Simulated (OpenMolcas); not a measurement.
# triplet [AlH4]−: a chain of runs

Aim: a single-point energy (UHF/STO-3G), then the energy (CASSCF(2,2)/STO-3G), then the energy (CASPT2(2,2)/STO-3G), then a single-point energy (SC-NEVPT2(2,2)/STO-3G), then a single-point energy (MRCI(2,2)/STO-3G) of triplet [AlH4]−. 

The calculation is run with OpenMolcas 26.06.

### Step 1. The molecule

[AlH4]− has 5 atoms, charge -1, and is taken as a triplet. As SMILES of the parent species, `[H][Al-]([H])([H])[H]`. Geometry: a GFN2-xTB relaxation, a rough one for these elements and not checked as a minimum. That shape belongs to the parent species and isn't relaxed for this state.

Bond lengths: Al1–H2 1.627 Å, Al1–H3 1.628 Å, Al1–H4 1.628 Å, Al1–H5 1.628 Å. Angles: H2–Al1–H3 109.3°, H2–Al1–H4 109.4°, H2–Al1–H5 109.6°, H3–Al1–H4 109.3°, H3–Al1–H5 109.5°, H4–Al1–H5 109.6°.

### Step 2. A single-point energy at UHF/STO-3G (run 1)

step1.inp

```
* AlH4 Hartree-Fock
>>> EXPORT MOLCAS_PRINT=2

&gateway
  baslib
  $CurrDir
  coord
  5
  bohr
  Al    -0.00274010    -0.00204090    -0.00001890
  H      0.02430188    -0.03650951     3.07471669
  H      2.89135656     0.02456644    -1.04479178
  H     -1.46247795     2.52112142    -0.98292215
  H     -1.45044039    -2.50713744    -1.04700276
  basis
  STO-3G
  group
  NoSym

&seward

&scf
  uhf
  charge
  -1
  spin
  3
  scramble
  0.25
  prorbitals
  1 1
```

The basis set STO-3G is read from a file made from the Basis Set Exchange's data (not shown).

Run with:

```console
$ export MOLCAS_MEM=1860
$ pymolcas step1.inp > step1.log
```

What it wrote (excerpt; [...] marks lines left out):

```text
--- Start Module: gateway ---
[...]
--- Stop Module: gateway /rc=_RC_ALL_IS_WELL_ ---
--- Start Module: seward ---
[...]
      Basis functions           13
--- Stop Module: seward /rc=_RC_ALL_IS_WELL_ ---
--- Start Module: scf ---
[...]
       Convergence after  23 Iterations
[...]
::    Total SCF energy                               -240.7139047943
[...]
      Total spin, S                                     1.0003098186
[...]
      Total electronic charge=   18.000000
      Total            charge=   -1.000000
[...]
      Dipole Moment (debye):
      Origin of the operator (angstrom)=   -0.0012   -0.0009   -0.0000
                   X= -1.1196E+00               Y= -1.9356E+00               Z= -8.0309E-01           Total=  2.3759E+00
      Center of Charge (angstrom)
[...]
--- Stop Module: scf /rc=_RC_ALL_IS_WELL_ ---
[...]
```

Wall time 2.7 s (1 thread of AMD EPYC 7R43 (Zen 3), shared host); peak memory 0.37 GiB.

### Step 3. A single-point energy at CASSCF(2,2)/STO-3G (run 2)

step2.inp

```
&gateway
baslib=$CurrDir
coord
5
bohr
Al    -0.00274010    -0.00204090    -0.00001890
H      0.02430188    -0.03650951     3.07471669
H      2.89135656     0.02456644    -1.04479178
H     -1.46247795     2.52112142    -0.98292215
H     -1.45044039    -2.50713744    -1.04700276
basis=STO-3G
group=NoSym
&seward
&rasscf
fileorb=$CurrDir/step1.UnaOrb
spin=3
nactel=2 0 0
inactive=8
ras2=2
orblisting=Nothing
orbappear=Compact
```

The basis set STO-3G is read from a file made from the Basis Set Exchange's data (not shown).

Run with:

```console
$ export MOLCAS_MEM=1860
$ pymolcas step2.inp > step2.log
```

What it wrote (excerpt; [...] marks lines left out):

```text
--- Start Module: gateway ---
[...]
--- Stop Module: gateway /rc=_RC_ALL_IS_WELL_ ---
--- Start Module: seward ---
[...]
      Basis functions           13
--- Stop Module: seward /rc=_RC_ALL_IS_WELL_ ---
--- Start Module: rasscf ---
[...]
      Number of active orbitals                  2
[...]
      Spin quantum number                      1.0
[...]
      Active orbitals                            2
[...]
      Number of CSFs                             1
[...]
      Number of root(s) required                 1
[...]
      Convergence after  8 iterations
[...]
      printout of CI-coefficients larger than  0.05 for root  1
      energy=    -240.713681
      conf/sym  11     Coeff  Weight
             1  uu   1.00000 1.00000
      Natural orbitals and occupation numbers for root  1
      sym 1:   1.000000   1.000000
      ************************************************************************************************************************
      *                                                    Final results                                                     *
[...]
::    RASSCF root number  1 Total energy:   -240.71368097
[...]
      Total electronic charge=   18.000000
      Total            charge=   -1.000000
[...]
      Dipole Moment (debye):
      Origin of the operator (angstrom)=   -0.0012   -0.0009   -0.0000
                   X= -1.1202E+00               Y= -1.9363E+00               Z= -8.0338E-01           Total=  2.3768E+00
      Center of Charge (angstrom)
[...]
--- Stop Module: rasscf /rc=_RC_ALL_IS_WELL_ ---
[...]
```

It took 2.3 s on 1 thread of AMD EPYC 7R43 (Zen 3), shared host; peak memory 0.37 GiB.

### Step 4. The energy at CASPT2(2,2)/STO-3G (run 3)

step3.inp

```
* AlH4 CASPT2
>>> EXPORT MOLCAS_PRINT=2

&gateway
  baslib
  $CurrDir
  coord
  5
  bohr
  Al    -0.00274010    -0.00204090    -0.00001890
  H      0.02430188    -0.03650951     3.07471669
  H      2.89135656     0.02456644    -1.04479178
  H     -1.46247795     2.52112142    -0.98292215
  H     -1.45044039    -2.50713744    -1.04700276
  basis
  STO-3G
  group
  NoSym

&seward

&rasscf
  fileorb
  $CurrDir/step2.RasOrb
  spin
  3
  nactel
  2 0 0
  inactive
  8
  ras2
  2
  orblisting
  Nothing
  orbappear
  Compact

&caspt2
  imaginary
  0.1
  frozen
  5
```

The basis set STO-3G is read from a file made from the Basis Set Exchange's data (not shown).

Run with:

```console
$ export MOLCAS_MEM=1860
$ pymolcas step3.inp > step3.log
```

What it wrote (excerpt; [...] marks lines left out):

```text
--- Start Module: gateway ---
[...]
--- Stop Module: gateway /rc=_RC_ALL_IS_WELL_ ---
[...]
      Basis functions           13
[...]
--- Start Module: rasscf ---
[...]
      Number of active orbitals                  2
[...]
      Spin quantum number                      1.0
[...]
      Active orbitals                            2
[...]
      Number of CSFs                             1
[...]
      Number of root(s) required                 1
[...]
      Convergence after  4 iterations
[...]
      printout of CI-coefficients larger than  0.05 for root  1
      energy=    -240.713681
      conf/sym  11     Coeff  Weight
             1  uu   1.00000 1.00000
      Natural orbitals and occupation numbers for root  1
      sym 1:   1.000000   1.000000
      ************************************************************************************************************************
      *                                                    Final results                                                     *
[...]
::    RASSCF root number  1 Total energy:   -240.71368097
[...]
      Total electronic charge=   18.000000
      Total            charge=   -1.000000
[...]
      Dipole Moment (debye):
      Origin of the operator (angstrom)=   -0.0012   -0.0009   -0.0000
                   X= -1.1202E+00               Y= -1.9363E+00               Z= -8.0338E-01           Total=  2.3768E+00
      Center of Charge (angstrom)
[...]
--- Stop Module: rasscf /rc=_RC_ALL_IS_WELL_ ---
--- Start Module: caspt2 ---
[...]
 ###    WARNING: User changed nr of frozen orbitals.                         ###
 ###############################################################################
[...]
      E2 (Variational):          -0.0310033456
      Total energy:            -240.7446843182
[...]
      Reference weight:           0.98272
[...]
::    CASPT2 Root  1     Total energy:   -240.74468432
[...]
--- Stop Module: caspt2 /rc=_RC_ALL_IS_WELL_ ---
[...]
```

Wall time 2.4 s (1 thread of AMD EPYC 7R43 (Zen 3), shared host); peak memory 0.37 GiB.

(Part 1 of 2 ends here.)
